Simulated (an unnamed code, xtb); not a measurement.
One start relaxed at several levels (xtb for GFN2-xTB, else the unnamed code in def2-TZVP; correlated levels with the program's default frozen cores; the unnamed code runs unrestricted): CH3O (intended: SMILES [CH2]O), torsions set: H3-C1-O2-H5 = 0 deg.

```xyz
5

C     -0.2650    -0.0474     0.3816
O      0.1899     0.6535    -0.6980
H      0.3627    -0.8627     0.6752
H     -1.3047    -0.0178     0.6482
H      1.0172     0.2744    -1.0070
```
Charge 0, spin multiplicity 2.

Bonds are judged by distance (1.2 times the sum of covalent radii, 1.32 for bridging hydrogen, 1.5 where pieces are held stiffly; atoms across a flat four-ring of two O, N, S or halogen bridges, and doubly bridged s-block atoms, are not joined).

The multiplicity alone is fixed; the levels may sit in different spatial states.

```csv
level,first stationary point,lowering from it (kcal/mol),final structure,point group,C–O bonds (Å),C–H bonds (Å),O–H bonds (Å),lowest mode (cm⁻¹),"rough cost (core-s, shared machine)"
GFN2-xTB,minimum,0.0,same bonds,C1,1.365,1.071 to 1.074,0.963,387,-
HF,minimum,0.0,same bonds,C1,1.353,1.072 to 1.076,0.941,404,10
r2SCAN,minimum,0.0,same bonds,C1,1.367,1.080 to 1.084,0.963,407,50
MP2,minimum,0.0,same bonds,C1,1.365,1.077 to 1.081,0.964,442,60
CCSD(T),minimum,0.0,same bonds,C1,1.370,1.081 to 1.085,0.965,434,1000
```

GFN2-xTB: This xTB method has no spin polarisation; the multiplicity only sets the occupations.
HF, r2SCAN: At the end point <S²> = 0.76.
MP2, CCSD(T): At the end point <S²> of the reference = 0.76.
